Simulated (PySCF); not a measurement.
Donors bound to B(F)3. All species are isolated molecules in the gas phase. One relaxed conformer stands for each flexible species; it need not be the lowest. Strings in code marks are SMILES.

These are PBE-D3(BJ)/def2-TZVP // PBE-D3(BJ)/def2-SVP (PySCF 2.14.0) values and carry that method's errors. All candidates: neutral, multiplicity 1. Excitations are Tamm–Dancoff values on a coarser integration grid. The basis has no diffuse functions, so Rydberg states are missing or too high.

The HOMO comes out as -8.79 eV and the S1 excitation (TDA) comes out as 7.55 eV. The HOMO–LUMO gap comes out as 7.54 eV.

Name which member has these values.
A. `CO`
B. [B(F)3(CH3OH)]
C. [B(F)3(N(CH3)3)]
D. [B(F)3(H2O)]

D, [B(F)3(H2O)]. The others give `CO`: -6.19 eV, 6.48 eV, 6.34 eV; [B(F)3(N(CH3)3)]: -7.78 eV, 7.67 eV, 7.59 eV; [B(F)3(CH3OH)]: -8.49 eV, 7.62 eV, 7.58 eV
